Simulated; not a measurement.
Spin states of LiH, started from a rough parent molecule geometry. Each multiplicity (1, 3) was relaxed separately from this start (or a copy with other small noise):

```xyz
2

Li     0.3786     0.1342    -0.5501
H     -0.3786    -0.1342     0.5501
```

Charge 0. Energies are electronic, without zero-point terms. Runs at multiplicity 5 are not shown (unconverged, doubtful or too high), so this orders the listed states alone. The multiplicity alone is fixed; the spatial state is the one that the search reached.

Results with B3LYP (VWN5)/def2-TZVP (unrestricted):

```tsv
state	ΔE (kcal/mol)	<S²>	point group	bonding	Hessian
singlet	0.0	0.00	C∞v	same bonds	minimum
triplet	57.6	2.00	C∞v	separated Li + H (closest contact Li···H 6.5 Å), [H].[Li]	no bound minimum reached, the pieces drift apart
```

- singlet: Bonds (Å): Li1–H2 1.592.
- triplet: Shortest distance (Å): Li1···H2 6.49.

triplet: Which piece holds the spin is not read from the run.
triplet: Distances between the pieces and their soft modes are only loosely converged.
